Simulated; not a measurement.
Two structures of C$_{4}$H$_{5}$, doublet, reached by relaxing down either side of one saddle point (PBE0-D4/def2-TZVP). Energies are electronic, without zero-point energy. Program: an electronic-structure code. Basis: def2-TZVPP and def2-QZVPP. Cores are frozen in the correlated methods; orbitals are unrestricted. Extrapolation: Hartree–Fock as exp(−7.88 √X), correlation as X^−2.97. First:

```
9
angstrom
C 0.7986 0.4625 -1.6045
C 1.6532 0.0169 -2.3155
C -1.3096 0.5328 1.2399
C -0.6838 -0.5627 1.5572
H 0.0376 0.8522 -0.9652
H 2.4123 -0.3769 -2.9497
H -2.0875 1.1700 1.6331
H 0.0966 -0.9878 0.9297
H -0.9173 -1.1071 2.4751
```

Second:

```xyz
9
angstrom
C -0.0354 0.5851 -0.9821
C 1.1070 0.1529 -1.4569
C -0.5202 0.3707 0.3896
C -0.3000 -0.7179 1.1197
H -0.6806 1.1784 -1.6313
H 1.9737 -0.3839 -1.0998
H -1.1173 1.1788 0.8065
H 0.2492 -1.5646 0.7223
H -0.6764 -0.7996 2.1321
```

(1) Which bonds change from the first to the second?

(2) Give the saddle point's structure and its height above each. (An estimate is asked for; the value comes from the calculation.)

T1 diagnostic: at most 0.049. ⟨S²⟩ of the unrestricted Hartree–Fock references: 0.93 to 1.22 (a pure state has 0.75). The T1 diagnostic is large here, which may signal multireference character or strong orbital relaxation, so CCSD(T) is less sure. The unrestricted reference is spin-contaminated, which hurts MP2 most.

Answers

(1) C₂H₃ ([CH][CH2]) + C₂H₂ (C#C) → C₄H₅ ([CH][CH][CH][CH2]); bonds formed: C1–C3.

(2) By the calculation: 0.297 eV above the first and 1.907 eV above the second (CCSD(T) at an estimated basis limit (MP2 extrapolated from triple and quadruple zeta, plus CCSD(T) − MP2 in triple zeta)).
```
9
angstrom
C 0.1584 0.5528 -1.4827
C 1.3160 0.2086 -1.5539
C -0.6071 0.4154 0.7574
C -0.4939 -0.7635 1.3059
H -0.8214 0.8849 -1.7398
H 2.3293 -0.1081 -1.4690
H -0.9921 1.3712 1.0878
H -0.0462 -1.5992 0.7737
H -0.8431 -0.9622 2.3207
```

Labels in which every atom is bracketed show which atoms are joined, not bond orders.

For scale, one of the runs: CCSD(T)/def2-TZVPP, 194 basis functions, launched by `dft run in.yaml --threads 4 --pin off --events-out ev --progress --plain --max-ram 9574MiB`. Hardware: 4 CPU threads of an Arm Neoverse V2, shared host. Wall time 110 s; peak host memory 6 GiB.
